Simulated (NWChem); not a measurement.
# Ionisation of phenol (C6H6O)

SMILES: Oc1ccccc1
```xyz
13

O     -2.2683     0.4225     0.0000
C     -0.9356     0.1555     0.0000
C     -0.0513     1.2449     0.0000
C      1.3253     1.0204     0.0000
C      1.8389    -0.2823     0.0000
C      0.9545    -1.3640     0.0000
C     -0.4272    -1.1516     0.0000
H     -2.7625    -0.4077     0.0000
H     -0.4652     2.2554     0.0000
H      2.0065     1.8755     0.0000
H      2.9180    -0.4511     0.0000
H      1.3388    -2.3874     0.0000
H     -1.1164    -2.0026     0.0000
```
Charge 0, spin multiplicity 1.

Program: NWChem. The geometry was optimised at B3LYP/def2-SVP, held to Cs symmetry and with no frequency check, so it may be a saddle point. It is one conformer; others weren't searched.

Basis set: def2-SVP. The species with one electron less has spin multiplicity 2 and keeps the geometry of the parent. Δ marks differences of total energies (open shells unrestricted). −ε marks an orbital energy of the parent. That orbital need not have the symmetry of the hole or added electron in the Δ rows.

B3LYP has NWChem's definition, with VWN1-RPA local correlation. The stability of the SCF solutions was not checked.

Task: Order these methods by the first vertical ionisation energy they give, lowest first: evGW0@PBE0, −ε(HOMO) of PBE, −ε(HOMO) of PBE0, ΔBHandHLYP, −ε(HOMO) of HF, −ε(HOMO) of BHandHLYP.

Result: −ε(HOMO) of PBE (5.32 eV), −ε(HOMO) of PBE0 (6.44 eV), −ε(HOMO) of BHandHLYP (7.30 eV), evGW0@PBE0 (7.88 eV), ΔBHandHLYP (8.34 eV), −ε(HOMO) of HF (8.58 eV)
